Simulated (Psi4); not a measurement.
# N2H4 (hydrazine) at PBE0/def2-QZVP (density fitting, sweep point 5)

What is the vertical ionisation energy of N2H4 (hydrazine) at PBE0/def2-QZVP (density fitting, sweep point 5)? 

Program for the calculation: Psi4 1.11.

**1. Starting point**

N2H4 has 6 atoms, charge 0, and is taken as a singlet. As SMILES, `NN`. The coordinates come from a PBE0-D4/def2-TZVP relaxation. This is one conformer, not always the lowest.

Bond lengths: N1–N2 1.415 Å, N1–H3 1.014 Å, N1–H4 1.011 Å, N2–H5 1.014 Å, N2–H6 1.011 Å. Angles: N1–N2–H5 112.7°, N1–N2–H6 108.2°, N2–N1–H3 112.7°, N2–N1–H4 108.2°, H5–N2–H6 108.3°, H3–N1–H4 108.3°.

**2. A single-point energy at PBE0/def2-QZVP (density fitting, sweep point 5)**

h4n2.in

```
memory 1600 mb

molecule mol {
  0 1
  N     -0.25530200    -1.32602082     0.37019735
  N      0.84527450     1.10322211     0.16988638
  H     -2.03372326    -1.39386199    -0.34109557
  H      0.82902285    -2.55528767    -0.60981462
  H      0.19634254     2.08758045    -1.34113863
  H      0.41857434     2.08417894     1.75196509
  units bohr
  symmetry c1
}

set {
  basis def2-QZVP
  reference rks
  puream true
  scf_type df
  dft_radial_points 99
  dft_spherical_points 590
}

e_tot, wfn = energy("pbe0", return_wfn=True)
print_variables()
```

Launch:

```bash
$ psi4 h4n2.in h4n2.out -n 1
```

h4n2.out:

```text
[...]
  Running in c1 symmetry.
[...]
  Nuclear repulsion =   41.833711011108598
[...]
  Multiplicity = 1
[...]
  Nalpha       = 9
  Nbeta        = 9
[...]
    Number of basis functions: 234
[...]
   @DF-RKS iter   1:  -111.53365754659924   -2.00104e-01   3.36076e-03 DIIS/ADIIS
[...]
   @DF-RKS iter   7:  -111.79597775908528   -1.35378e-08   2.45701e-07 DIIS
[...]
    Orbital Energies [Eh]
    ---------------------
    Doubly Occupied:
       1A    -14.388353     2A    -14.388187     3A     -0.979051
       4A     -0.770058     5A     -0.520880     6A     -0.506730
       7A     -0.471174     8A     -0.268357     9A     -0.265111
[...]
  @DF-RKS Final Energy:  -111.79597775908528
   => Energetics <=
    Nuclear Repulsion Energy =             41.8337110111085977
    One-Electron Energy =                -233.9127798082139407
    Two-Electron Energy =                  91.8172589327343047
    DFT Exchange-Correlation Energy =     -11.5341678947142370
    Empirical Dispersion Energy =           0.0000000000000000
    VV10 Nonlocal Energy =                  0.0000000000000000
    Total Energy =                       -111.7959777590852752
[...]
 Multipole Moments:
 ------------------------------------------------------------------------------------
     Multipole            Electronic (a.u.)      Nuclear  (a.u.)        Total (a.u.)
 ------------------------------------------------------------------------------------
 L = 1.  Multiply by 2.5417464519 to convert [e a0] to [Debye]
 Dipole X            :          0.2347477           -0.7676393           -0.5328916
 Dipole Y            :         -0.0886313            0.2898422            0.2012109
 Dipole Z            :          0.2149156           -0.7028019           -0.4878863
 Magnitude           :                                                    0.7499949
[...]
```

Run time: 20 s. Hardware: 1 thread of Intel Xeon 6975P-C (Granite Rapids), shared host; peak memory 1.3 GiB.

**3. The doublet cation**

input.in

```
memory 1600 MB

molecule {
  1 2
  N     -0.25530200    -1.32602082     0.37019735
  N      0.84527450     1.10322211     0.16988638
  H     -2.03372326    -1.39386199    -0.34109557
  H      0.82902285    -2.55528767    -0.60981462
  H      0.19634254     2.08758045    -1.34113863
  H      0.41857434     2.08417894     1.75196509
  units bohr
  symmetry c1
}

set {
  basis                def2-QZVP
  reference            uks
  puream               true
  scf_type             df
  dft_radial_points    99
  dft_spherical_points 590
  maxiter              150
}

energy("pbe0")
print_variables()
```

Launch:

```bash
$ psi4 -i input.in -o input.out -n 1
```

input.out:

```text
[...]
  Running in c1 symmetry.
[...]
  Nuclear repulsion =   41.833711011108598
[...]
  Multiplicity = 2
[...]
  Nalpha       = 9
  Nbeta        = 8
[...]
    Number of basis functions: 234
[...]
   @DF-UKS iter   1:  -111.35144079292635   -1.78871e-02   1.91649e-03 ADIIS/DIIS
[...]
   @DF-UKS iter   8:  -111.43018436014171   -3.76972e-07   5.37649e-07 DIIS
[...]
   @S^2 Observed:                7.558496856E-01
[...]
    Orbital Energies [Eh]
    ---------------------
    Alpha Occupied:
       1A    -14.755054     2A    -14.754719     3A     -1.330804
       4A     -1.113410     5A     -0.852454     6A     -0.846362
       7A     -0.806809     8A     -0.634867     9A     -0.624561
    Alpha Virtual:
      10A     -0.199194    11A     -0.176778    12A     -0.132039
      13A     -0.122997    14A     -0.087147    15A     -0.019428
      16A     -0.008994    17A     -0.008924    18A      0.019397
      19A      0.039815    20A      0.069566    21A      0.099204
      22A      0.138670    23A      0.145384    24A      0.162683
      25A      0.193255    26A      0.199434    27A      0.239388
[...]
  @DF-UKS Final Energy:  -111.43018436014171
   => Energetics <=
    Nuclear Repulsion Energy =             41.8337110111085977
    One-Electron Energy =                -227.8700242509572433
    Two-Electron Energy =                  85.8791383307716529
    DFT Exchange-Correlation Energy =     -11.2730094510647074
    Empirical Dispersion Energy =           0.0000000000000000
    VV10 Nonlocal Energy =                  0.0000000000000000
    Total Energy =                       -111.4301843601417090
[...]
 Multipole Moments:
 ------------------------------------------------------------------------------------
     Multipole            Electronic (a.u.)      Nuclear  (a.u.)        Total (a.u.)
 ------------------------------------------------------------------------------------
 L = 1.  Multiply by 2.5417464519 to convert [e a0] to [Debye]
 Dipole X            :          0.2535030           -0.7676393           -0.5141363
 Dipole Y            :         -0.0945239            0.2898422            0.1953183
 Dipole Z            :          0.2314190           -0.7028019           -0.4713828
 Magnitude           :                                                    0.7243529
[...]
```

Run time: 34 s. Hardware: 1 thread of Intel Xeon 6975P-C (Granite Rapids), shared host; peak memory 1.3 GiB.

**4. Outcome**

Level: PBE0/def2-QZVP (density fitting, sweep point 5).

| quantity | value |
| --- | --- |
| singlet N2H4: total energy | -111.79598 Eh |
| singlet N2H4: dipole moment | 1.91 D |
| singlet N2H4: HOMO energy | -7.21 eV |
| singlet N2H4: LUMO energy | 0.67 eV |
| singlet N2H4: HOMO–LUMO gap | 7.89 eV |
| doublet cation: total energy | -111.43018 Eh |
| doublet cation: HOMO energy (highest over α and β) | -15.28 eV |
| doublet cation: LUMO energy (lowest over α and β) | -12.74 eV |
| doublet cation: ⟨S²⟩ | 0.756 |
| vertical ionisation energy (to the doublet cation) | 9.954 eV |

**Reading.** The vertical ionisation energy comes to 9.95 eV (230 kcal/mol). The negative HOMO energy of the first species, 7.21 eV, lies 2.74 eV below that difference.
